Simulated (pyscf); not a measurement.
Single points on ωB97X-D3(BJ)/def2-SVP structures (PySCF, gas phase).

### Question
Estimate the classical barrier height and the reaction energy of H₂N–Mo(=O)(=O)–OH (SMILES [NH2][Mo](=[O])(=[O])[OH]) → O=Mo(=O)=O (SMILES [O]=[Mo](=[O])=[O]) + NH₃ (SMILES N) at ωB97M-D3(BJ)/def2-TZVP. The step runs on the singlet surface, breaks H–O, Mo–N and forms H–N; take the reactant's lowest minimum found as zero.

### Answer
ΔE‡ = 1.88 eV, ΔE = +2.91 eV. Zero-point energy shifts the barrier by -0.08 eV. It is an elimination, with an imaginary mode of 1850i cm⁻¹. On the reactant side the descent ends in a point that may be a rotor saddle (no frequency run), 0.11 eV over the lowest minimum found and 1.78 eV under the saddle at ωB97X-D3(BJ)/def2-TZVP. On the product side the descent ends in an adduct with a Mo–N contact, 2.61 eV under the separated species and 1.46 eV under the saddle at ωB97X-D3(BJ)/def2-TZVP. At ωB97M-D3(BJ) the saddle lies under the separated products, which points to a path from their complex (located at ωB97X-D3(BJ) alone), and parting the products costs more than the saddle. What is counted as broken (Mo–N) persists as a longer contact in the product adduct; parting that adduct is a step of its own. At the saddle there is also a short H–Mo contact that neither side keeps. One saddle was located; it need not be the lowest between these sides. Elements past Kr carry the def2 core potentials, without spin-orbit coupling.
